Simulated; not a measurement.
# How the formation enthalpy of HgS (P3₂21, No. 154) moves with the method

No measured value is used here.

```tsv
level (code)	value (eV/atom)
LDA	-0.192
PBE	___
PBEsol	-0.184
PBE-D3(BJ)	-0.181
PBE-D4	-0.178
```

Task: Some entries are withheld; supply them.

Result: 
- PBE, value (eV/atom): -0.155

Density-functional levels without +SOC have no spin–orbit coupling, which shifts binding energies of heavy elements. LDA, PBE, PBEsol, PBE-D3(BJ), PBE-D4: an element's reference phase differs from the standard state of thermochemical tables. Each level is taken at its own relaxed cell. The program's density-functional and Hartree–Fock values are scalar-relativistic unless marked +SOC, with PAW data made under PBE.
